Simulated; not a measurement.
Input: A basis named .json is the Basis Set Exchange file of that set.

Input:
```yaml
crystal:
  periodic: [false, false, false]
  atoms:
    - {symbol: C, position_ang: [-0.00000000, -0.00000000, -0.00000000]}
    - {symbol: H, position_ang: [0.00360111, 1.07859343, -0.02702022]}
    - {symbol: H, position_ang: [0.93257816, -0.54247981, 0.01097634]}
    - {symbol: H, position_ang: [-0.93617928, -0.53611362, 0.01604388]}
basis:
  gaussian:
    orbitals: def2-QZVPPD.json
    fitting: {mean_field: def2-universal-jkfit, correlation: def2-QZVPPD-RIFIT.json}
total_charge: 1
magnetization: {spin_polarized: false}
correlation: {method: mp2, electrons: outside_noble_gas}
```

**Question.** Which total energy does the run end on?

**Answer.** -39.39077 Eh (RI-MP2/def2-QZVPPD). The basis has 162 functions.
